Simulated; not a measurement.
Input file for the program: R-BHLYP/def2-TZVPPD on H2O (SMILES O) with ghost functions. Files ending in .json are basis or fitting sets from the Basis Set Exchange.

Input:
```yaml
crystal:
  periodic: [false, false, false]
  atoms:
    - {symbol: O, position_ang: [0.27470414, -0.11455422, 0.53960396]}
    - {symbol: H, position_ang: [-0.46269598, -0.44100008, 1.07826482]}
    - {symbol: H, position_ang: [-0.04261553, -0.11150345, -0.36776118]}
basis:
  gaussian:
    orbitals: def2-TZVPPD.json
    ghost_atoms:
      - {symbol: C, position_ang: [-0.34637842, -0.33623431, 3.58626811]}
      - {symbol: O, position_ang: [-1.22531364, -0.76033188, 2.88087348]}
      - {symbol: H, position_ang: [0.57381896, 0.10124780, 3.16369545]}
      - {symbol: H, position_ang: [-0.42888866, -0.36939542, 4.68735173]}
hamiltonian:
  xc: {name: BHLYP}
scf: {lower_state_search: off}
```

It printed:

```
WARN dft: RAYON_NUM_THREADS=2 ignored (pool sized by the plan → 2); use --threads N
Functional definition: BHLYP
these checks for a lower state are left out or cut short: stability, starts, cluster_reference, orbital_swaps, neighbouring_geometries, increment
integrals: 0.06 GiB planned
767 factors; their error is unknown
mean field: 0.64 GiB planned
mean field evaluation 1: about -2076.4046 eV, gradient 4.5e1 eV
mean field evaluation 2: about -2074.6668 eV, gradient 5.5e1 eV
mean field evaluation 4: about -2079.6111 eV, gradient 1.8e-1 eV
mean field evaluation 8: about -2079.6275 eV, gradient 2.0e-2 eV
mean field -2079.62747079 eV, -76.4248999296 hartree, gradient 1.4e-6 eV, S^2 0.000000; 0 other end points of the search recorded, 0 dependent functions left out
reference -2079.62759396 eV, -76.4249044559 hartree; 5, 5 occupied and 180, 180 virtual orbitals, 767 factors
Total energy: -2079.62759396 eV, -76.4249044559 hartree
Checks for a lower state left out: stability, starts, cluster_reference, orbital_swaps, neighbouring_geometries, increment
```

Self-consistency was reached.

Cost: about 2.9 core-seconds (a rough figure).
